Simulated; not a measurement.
Input file:

```yaml
crystal:
  periodic: [false, false, false]
  atoms:
    - {symbol: B, position_ang: [0.084376, 0.005225, -1.468802]}
    - {symbol: O, position_ang: [-0.080498, 0.013599, -0.174709]}
    - {symbol: Ge, position_ang: [-0.003878, -0.018825, 1.643511]}
basis:
  gaussian: {orbitals: STO-3G}
magnetization: {spin_polarized: false, initial_magnetization: 1}
hamiltonian: {xc: r2scan}
correlation: {active_space: {window: {electrons: 3, orbitals: 3}}}
scf: {lower_state_search: full}
```

```sh
$ dft run in.yaml --threads 1 --pin off --events-out ev --progress --plain --max-ram 2393MiB
```

(1) One thing in this input was set wrong on purpose, beside settings that are merely unusual. What is the gravest fault, and what does the program do?

Answers

(1) Active space on a functional. How the run ends: refused.
```
Error: invalid value for `correlation.active_space`: it starts from restricted Hartree–Fock orbitals; set hamiltonian.xc: hf without magnetization.spin_polarized
```

The calculation behind this (3 atoms in its input) lasted 0.03 s of wall time on one thread of Arm Neoverse V2. The host was shared, so the time is rough. The program was a development build.
